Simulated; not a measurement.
## Nudged elastic band run: CH7B

Input file:

```yaml
crystal:
  periodic: [false, false, false]
  atoms:
    - { symbol: B, position_ang: [-0.166112, -0.547373, 0.577863] }
    - { symbol: C, position_ang: [-0.588472, 0.902261, 0.190541] }
    - { symbol: H, position_ang: [-0.801424, -1.502615, 0.196055] }
    - { symbol: H, position_ang: [0.7385, -0.743793, 1.355767] }
    - { symbol: H, position_ang: [1.462763, -0.620406, -1.542545] }
    - { symbol: H, position_ang: [1.594335, -1.311427, -1.249451] }
    - { symbol: H, position_ang: [-1.132096, 0.994345, -0.762295] }
    - { symbol: H, position_ang: [-1.319581, 1.173427, 0.985139] }
    - { symbol: H, position_ang: [0.212087, 1.65568, 0.248927] }
basis:
  gaussian: { orbitals: def2-SVP }
hamiltonian:
  xc: b3lyp
  dispersion: d4
neb:
  order_check: false
  images: 5
  f_tol: 0.05
  max_iterations: 60
  final_atoms:
    - { symbol: B, position_ang: [0.49328691, -1.5091155, 0.32970392] }
    - { symbol: C, position_ang: [-0.40371897, 1.22247944, -0.26162078] }
    - { symbol: H, position_ang: [-0.6460797, -1.87990328, 0.21211128] }
    - { symbol: H, position_ang: [0.89683054, -1.1219541, 1.39583889] }
    - { symbol: H, position_ang: [0.27640578, 0.44473791, -0.65184402] }
    - { symbol: H, position_ang: [1.25280093, -1.60143343, -0.60109323] }
    - { symbol: H, position_ang: [-1.15564664, 1.44088447, -1.03246162] }
    - { symbol: H, position_ang: [-0.9041019, 0.88311847, 0.65482266] }
    - { symbol: H, position_ang: [0.19022305, 2.12128503, -0.04545611] }
  initial_path:
    images:
      - { positions_ang: [[-0.166112, -0.547373, 0.577863], [-0.588472, 0.902261, 0.190541], [-0.801424, -1.502615, 0.196055], [0.7385, -0.743793, 1.355767], [1.462763, -0.620406, -1.542545], [1.594335, -1.311427, -1.249451], [-1.132096, 0.994345, -0.762295], [-1.319581, 1.173427, 0.985139], [0.212087, 1.65568, 0.248927]] }
      - { positions_ang: [[-0.05014448, -0.66150624, 0.49625973], [-0.51645795, 0.87992098, 0.10997945], [-0.75723865, -1.5554193, 0.17165105], [0.77399928, -0.80043019, 1.33481464], [1.14578067, -0.44938924, -1.22963287], [1.42911407, -1.15906124, -1.12247428], [-1.06831443, 0.97449086, -0.83298668], [-1.23353031, 1.1358049, 0.91055916], [0.2767918, 1.63568846, 0.1618308]] }
      - { positions_ang: [[0.06582304, -0.77563947, 0.41465646], [-0.44444391, 0.85758096, 0.0294179], [-0.7130533, -1.6082236, 0.1472471], [0.80949856, -0.85706737, 1.31386227], [0.82879834, -0.27837249, -0.91672075], [1.26389315, -1.00669547, -0.99549756], [-1.00453286, 0.95463673, -0.90367835], [-1.14747963, 1.0981828, 0.83597933], [0.3414966, 1.61569692, 0.0747346]] }
      - { positions_ang: [[0.18179056, -0.88977271, 0.33305318], [-0.37242986, 0.83524094, -0.05114365], [-0.66886795, -1.6610279, 0.12284315], [0.84499784, -0.91370456, 1.29290991], [0.51181601, -0.10735573, -0.60380862], [1.09867222, -0.85432971, -0.86852084], [-0.94075129, 0.93478259, -0.97437003], [-1.06142894, 1.06056071, 0.76139949], [0.40620141, 1.59570538, -0.0123616]] }
      - { positions_ang: [[0.28562268, -1.0962203, 0.33193676], [-0.38285956, 0.96432044, -0.12130269], [-0.66127187, -1.73398636, 0.15259919], [0.86227541, -0.98312107, 1.32721957], [0.43334593, 0.07667548, -0.61982042], [1.15004846, -1.10336429, -0.77937831], [-1.01238307, 1.10348322, -0.99373389], [-1.0089866, 1.00141329, 0.72587388], [0.33420862, 1.77089859, -0.0233931]] }
      - { positions_ang: [[0.38945479, -1.3026679, 0.33082034], [-0.39328927, 1.09339994, -0.19146173], [-0.65367578, -1.80694482, 0.18235524], [0.87955297, -1.05253759, 1.36152923], [0.35487585, 0.2607067, -0.63583222], [1.2014247, -1.35239886, -0.69023577], [-1.08401485, 1.27218384, -1.01309776], [-0.95654425, 0.94226588, 0.69034827], [0.26221584, 1.94609181, -0.03442461]] }
      - { positions_ang: [[0.49328691, -1.5091155, 0.32970392], [-0.40371897, 1.22247944, -0.26162078], [-0.6460797, -1.87990328, 0.21211128], [0.89683054, -1.1219541, 1.39583889], [0.27640578, 0.44473791, -0.65184402], [1.25280093, -1.60143343, -0.60109323], [-1.15564664, 1.44088447, -1.03246162], [-0.9041019, 0.88311847, 0.65482266], [0.19022305, 2.12128503, -0.04545611]] }
```

Launched with:

```bash
$ dft run input.yaml --threads 1 --pin off --max-ram 2048MiB --backend cpu --events-out ev --progress --plain --runs-dir out
```

Output, in part (warnings, iteration lines, the closing report on the highest movable image, with atoms numbered from 0):

```
NEB end point (image 0): max|allowed force component| = 2.921e-2 eV/Å (the criterion of neb.relax_end_points is 1.000e-2)
NEB end point (image 6): max|allowed force component| = 5.578e-3 eV/Å (the criterion of neb.relax_end_points is 1.000e-2)
NEB iter   1: max|band force component| = 3.318e0 eV/Å  barrier→ = 1.0598 eV  barrier← = 1.2445 eV  Δτ_max = 0.2000 Å  (146 SCF iters)
NEB iter   2: max|band force component| = 1.208e0 eV/Å  barrier→ = 0.7502 eV  barrier← = 0.9349 eV  Δτ_max = 0.2000 Å  (123 SCF iters)
NEB iter   3: max|band force component| = 7.368e-1 eV/Å  barrier→ = 0.5774 eV  barrier← = 0.7621 eV  Δτ_max = 0.0584 Å  (109 SCF iters)
NEB iter   4: max|band force component| = 5.533e-1 eV/Å  barrier→ = 0.5413 eV  barrier← = 0.7261 eV  CI = image 3  Δτ_max = 0.1680 Å  (109 SCF iters)
NEB iter   5: max|band force component| = 7.775e-1 eV/Å  barrier→ = 0.6520 eV  barrier← = 0.8367 eV  CI = image 3  Δτ_max = 0.0616 Å  (111 SCF iters)
NEB iter   6: max|band force component| = 2.501e-1 eV/Å  barrier→ = 0.6368 eV  barrier← = 0.8215 eV  CI = image 3  Δτ_max = 0.0234 Å  (108 SCF iters)
NEB iter   7: max|band force component| = 1.109e-1 eV/Å  barrier→ = 0.6321 eV  barrier← = 0.8168 eV  CI = image 3  Δτ_max = 0.0111 Å  (103 SCF iters)
NEB iter   8: max|band force component| = 2.221e-2 eV/Å  barrier→ = 0.6321 eV  barrier← = 0.8168 eV  CI = image 3  Δτ_max = 0.0000 Å  (203 SCF iters)
Total energy: -1824.60414023 eV, -67.0529653924 hartree
Atom 0 at     0.213388    -0.823906     0.253277 Å, force    -0.007455     0.015161     0.005431 eV/Å
Atom 1 at    -0.364808     0.831772    -0.059498 Å, force     0.019854    -0.014622    -0.014100 eV/Å
Atom 2 at    -0.711028    -1.571513     0.065634 Å, force     0.010388     0.003135     0.000251 eV/Å
Atom 3 at     0.868533    -0.796473     1.262695 Å, force    -0.003133    -0.002950    -0.010627 eV/Å
Atom 4 at     0.571425    -0.076469    -0.700030 Å, force    -0.003563     0.005142    -0.004472 eV/Å
Atom 5 at     1.053646    -1.077404    -0.691499 Å, force    -0.001330    -0.001990     0.002844 eV/Å
Atom 6 at    -0.971618     0.979454    -0.965307 Å, force    -0.005539    -0.009037     0.006691 eV/Å
Atom 7 at    -1.032065     0.890330     0.809252 Å, force    -0.009447     0.012997     0.000900 eV/Å
Atom 8 at     0.372527     1.644308     0.025476 Å, force     0.000225    -0.007836     0.013082 eV/Å
Dipole moment:    -0.000538     0.340792    -0.219706 e Å
```

It converged. A vibrational analysis at the climbing image gives one clearly imaginary mode, 1091i cm⁻¹: a first-order saddle point. The orbitals stay closed-shell, which can raise the energy where a bond breaks towards radicals; this wasn't checked here.

Final band (atoms are numbered from 1 in the order of the input):

```
image  path coordinate (Å)  energy (kcal/mol)  B1–C2 (Å)  H5–H6 (Å)  B1–H6 (Å)
    0                 0.00                0.0       1.56       0.76       2.65
    1                 0.64                0.5       1.57       0.76       2.10
    2                 1.28                2.5       1.61       0.80       1.56
    3                 1.93               14.6       1.78       1.11       1.29
    4                 2.46                1.8       2.14       1.57       1.22
    5                 2.99               -3.5       2.56       1.94       1.21
    6                 3.53               -4.3       2.94       2.27       1.20
```

Run time: 50 s on 1 CPU thread of a shared host.
